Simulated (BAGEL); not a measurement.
# BCl (SMILES [B]Cl): HF/STO-3G (density fitting with cc-pvqz-jkfit)

Aim: the vertical ionisation energy of BCl at HF/STO-3G (density fitting with cc-pvqz-jkfit), from 2 runs. 

Program for the calculation: BAGEL 1.2.2.

10 further runs of the same task are left out: 10 set aside as unsound or not needed.

### Step 1. The structure to begin with

BCl: 2 atoms, total charge 0, spin state singlet. As SMILES, `[B]Cl`. The coordinates come from a PBE0-D4/def2-TZVP relaxation.

Bond lengths: B1–Cl2 1.718 Å.

### Step 2. A single-point energy at HF/STO-3G (density fitting with cc-pvqz-jkfit)

Input file calc.json:

```json
{ "bagel": [

{
  "title": "molecule",
  "basis": "sto-3g",
  "df_basis": "cc-pvqz-jkfit",
  "angstrom": true,
  "geometry": [
    { "atom": "B", "xyz": [    0.000000,    0.000000,   -0.069660 ] },
    { "atom": "Cl", "xyz": [    0.000000,    0.000000,    1.648190 ] }
  ]
},
{ "title": "hf" },
{ "title": "print", "file": "orbitals.molden", "orbitals": true }

]}
```

On the command line:

```sh
$ BAGEL_NUM_THREADS=1 BAGEL calc.json > calc.out
```

The log of the run:

```text
* using 1 threads per process

  ===============================================================
  ===============================================================

  *** Geometry ***

  { "atom" : "B", "xyz" : [      0.000000,      0.000000,     -0.131638 ] },
  { "atom" : "Cl", "xyz" : [      0.000000,      0.000000,      3.114628 ] },

  Number of auxiliary basis functions:      254

  Since a DF basis is specified, we compute 2- and 3-index integrals:
    o Being stored without compression. Storage requirement is 0.000 GB

  Number of basis functions:       14
  Number of electrons      :       22

    * METHOD: MOLECULE                             0.03

  *** RHF ***

  === Nuclear Repulsion ===
    26.1839292761

      * DIIS with orbital gradients will be used.

  === RHF iteration (sto-3g) ===
      0       -478.82143573          0.01691821           0.00
      1       -478.84973901          0.00378450           0.00
      2       -478.85082690          0.00070922           0.00
      3       -478.85094582          0.00014606           0.00
      4       -478.85094905          0.00002572           0.00
      5       -478.85094912          0.00000271           0.00
      6       -478.85094912          0.00000012           0.00
      7       -478.85094912          0.00000001           0.00
      8       -478.85094912          0.00000000           0.00
    * SCF iteration converged.

    * Permanent dipole moment:
           (    0.000000,     0.000000,     0.129783) a.u.

    * METHOD: HF                                   0.05

    * METHOD: PRINT                                0.00

  ===============================================================
```

It took 0.22 s on 1 thread of Arm Neoverse V1, shared host.

### Step 3. The doublet cation

Input file calc.json:

```json
{ "bagel": [

{
  "title": "molecule",
  "basis": "sto-3g",
  "df_basis": "cc-pvqz-jkfit",
  "angstrom": true,
  "geometry": [
    { "atom": "B", "xyz": [       0.000000,       0.000000,      -0.069660 ] },
    { "atom": "Cl", "xyz": [       0.000000,       0.000000,       1.648190 ] }
  ]
},

{
  "title": "uhf",
  "charge": 1,
  "nopen": 1
},

{
  "title": "print",
  "file": "orbitals.molden",
  "orbitals": true
}

]}
```

On the command line:

```sh
$ BAGEL_NUM_THREADS=1 BAGEL calc.json > calc.out
```

The log of the run:

```text
* using 1 threads per process

  ===============================================================
  ===============================================================

  *** Geometry ***

  { "atom" : "B", "xyz" : [      0.000000,      0.000000,     -0.131638 ] },
  { "atom" : "Cl", "xyz" : [      0.000000,      0.000000,      3.114628 ] },

  Number of auxiliary basis functions:      254

  Since a DF basis is specified, we compute 2- and 3-index integrals:
    o Being stored without compression. Storage requirement is 0.000 GB

  Number of basis functions:       14
  Number of electrons      :       22

    * METHOD: MOLECULE                             0.03

  *** Open-shell HF ***

  === Nuclear Repulsion ===
    26.1839292761

      * DIIS with orbital gradients will be used.

  === UHF iteration (sto-3g) ===
      0       -478.48352275          0.05328079           0.00
      1       -478.56220774          0.02510610           0.00
      2       -478.57661063          0.01032381           0.00
      3       -478.57937413          0.00326342           0.00
      4       -478.58040591          0.00036629           0.00
      5       -478.58049908          0.00025173           0.00
      6       -478.58053591          0.00003916           0.00
      7       -478.58053614          0.00001690           0.00
      8       -478.58053677          0.00000784           0.00
      9       -478.58053693          0.00000086           0.00
     10       -478.58053693          0.00000015           0.00
     11       -478.58053693          0.00000010           0.00
     12       -478.58053693          0.00000003           0.00
     13       -478.58053693          0.00000000           0.00
    * SCF iteration converged.

    * S^2 (UHF) is 0.7631

    * Permanent dipole moment:
           (    0.000000,     0.000000,     2.117949) a.u.

    * METHOD: UHF                                  0.08

    * METHOD: PRINT                                0.00

  ===============================================================
```

Run time: 0.26 s. Hardware: 1 thread of Arm Neoverse V1, shared host.

### Step 4. Results

At HF/STO-3G (density fitting with cc-pvqz-jkfit):

| quantity | value |
| --- | --- |
| singlet BCl: total energy | -478.85095 Eh |
| singlet BCl: dipole moment | 0.33 D |
| singlet BCl: HOMO energy | -8.23 eV |
| singlet BCl: LUMO energy | 6.47 eV |
| singlet BCl: HOMO–LUMO gap | 14.70 eV |
| doublet cation: total energy | -478.58054 Eh |
| doublet cation: ⟨S²⟩ | 0.763 |
| vertical ionisation energy (to the doublet cation) | 7.358 eV |

**Reading.** Removing an electron at fixed nuclei costs 7.36 eV (710 kJ/mol). −ε(HOMO) before ionisation, 8.23 eV, is 0.87 eV above this ionisation energy. In a minimal basis such a difference can be off by several eV, whatever the method.
